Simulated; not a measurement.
Reaction: BF3 (SMILES FB(F)F) → BF2 (SMILES F[B]F, doublet) + F (doublet) (the B-F bond breaks)
Each species at its own B3LYP-D3(BJ)/def2-TZVP minimum.

Total energies in hartree. UHF or UKS for unpaired electrons; spin-orbit terms are left out. Cores are frozen in correlated methods. No relativity.

| species | HF/cc-pVTZ | CCSD(T)/cc-pVTZ | HF/cc-pVQZ | CCSD(T)/cc-pVQZ | CCSD(T)/cc-pVDZ | CCSDT(Q)/cc-pVDZ |
|---|---|---|---|---|---|---|
| 1: BF3 (trifluoroborane, SMILES FB(F)F) | -323.32533 | -324.19094 | -323.35202 | -324.29334 | -323.85540 | -323.85716 |
| 2: BF2 (SMILES F[B]F, doublet) | -223.70714 | -224.29755 | -223.72596 | -224.36761 | -224.06659 | -224.06803 |
| 3: F (doublet) | -99.40552 | -99.62036 | -99.41377 | -99.65026 | -99.52757 | -99.52776 |

Work out the bond dissociation energy (0 K, harmonic B3LYP-D3(BJ) zero-point energies) in kJ/mol: take Hartree-Fock from cc-pVQZ, extrapolate the CCSD(T) correlation energy as X^-3 (X = 3, 4), and add CCSDT(Q) - CCSD(T) in cc-pVDZ. The further terms named in the bracket sum to -0.00534 hartree. 1 hartree = 2625.5 kJ/mol.


Species 1: correlation (64·(-0.94132) - 27·(-0.86561))/37 = -0.99657; step -0.00176; E1 = -323.35202 + (-0.99657) + (-0.00176) = -324.35035
Species 2: correlation (64·(-0.64165) - 27·(-0.59041))/37 = -0.67904; step -0.00144; E2 = -223.72596 + (-0.67904) + (-0.00144) = -224.40644
Species 3: correlation (64·(-0.23649) - 27·(-0.21484))/37 = -0.25229; step -0.00019; E3 = -99.41377 + (-0.25229) + (-0.00019) = -99.66625
-1·E1 +1·E2 +1·E3 -0.00534 = 0.27232 hartree = 715.0 kJ/mol.
